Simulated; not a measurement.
Two isomers of C3H9NO: A = `CCOCN`, B = `COCCN`.

Isolated molecules relaxed with PBE0-D4/def2-TZVP; ΔE leaves out vibrations. CBS: MP2 limit from def2 TZ/QZ plus the TZ coupled-cluster correction, frozen cores. DFT in def2-TZVPP. B3LYP here is the variant with VWN-RPA as its local correlation; programs differ in this. One conformer a species, not always the lowest.

A:

Z-matrix (Å, degrees):
```
C
C 1 1.507
H 1 1.092 2 110.6
H 1 1.092 2 110.5 3 -120.1
H 1 1.092 2 110.6 3 119.9
O 2 1.406 1 109.0 3 -60.0
H 2 1.102 1 110.4 3 179.0
H 2 1.102 1 110.4 3 61.0
C 6 1.416 2 112.6 1 180.0
N 9 1.419 6 112.1 2 180.0
H 9 1.099 6 109.2 2 58.9
H 9 1.099 6 109.2 2 -58.9
H 10 1.012 9 110.9 6 59.9
H 10 1.012 9 110.8 6 -59.9
```

B:

Z-matrix (Å, degrees):
```
C
O 1 1.402
H 1 1.097 2 112.7
H 1 1.099 2 111.2 3 121.8
H 1 1.090 2 107.3 3 -119.3
C 2 1.409 1 113.7 3 -64.6
C 6 1.521 2 113.0 1 77.9
H 6 1.095 2 105.7 1 -162.3
H 6 1.102 2 110.2 1 -46.0
N 7 1.451 6 115.0 2 57.4
H 7 1.095 6 108.4 2 179.7
H 7 1.095 6 109.8 2 -65.1
H 10 1.014 7 110.1 6 64.8
H 10 1.014 7 109.1 6 -51.4
```

Task: Which is lower in electronic energy at CCSD(T)/CBS, and by how much? (An estimate is asked.)

Result: Computed: A, by 35.1 kJ/mol.

Task: Give E(B) − E(A) in kJ/mol with CCSD(T)/def2-TZVPP, B2PLYP, PBE-D4, MP2/def2-TZVPP, PBE0-D4, B3LYP, HF/def2-TZVPP. (An estimate is asked.)

Result: Computed: CCSD(T)/def2-TZVPP 34.9, B2PLYP 37.8, PBE-D4 35.8, MP2/def2-TZVPP 36.4, PBE0-D4 36.3, B3LYP 38.5, HF/def2-TZVPP 39.6. None reverses the order clearly.

Largest T1 diagnostic: 0.010.

In def2-TZVPP, CCSD(T) changes the Hartree–Fock value by −4.7 kJ/mol (the triples alone add −0.4 kJ/mol) and MP2 changes it by −3.2 kJ/mol. The D4 term adds −3.4 kJ/mol with B3LYP and −1.8 kJ/mol with PBE0; it sums over pairs of atoms, weighted by their polarisabilities, and B3LYP, whose exchange is more repulsive, gets the larger term.

Wall-clock times of runs on species here (14 atoms): PBE-D4/def2-TZVPP single point (2 runs), 3 to 4.9 s each; PBE0-D4/def2-TZVPP single point (2 runs), 3.2 to 5.5 s each; PBE0-D4/def2-TZVP relaxation (2 runs), 19 to 38 s each; PBE0-D4/def2-TZVP vibrational analysis, 5.1 min; CCSD(T)/def2-TZVPP single point (2 runs), 5 to 7.7 min each. They ran on 4 threads of Arm Neoverse N1 or Arm Neoverse V1. The hosts were shared with other jobs. The program was a development build.
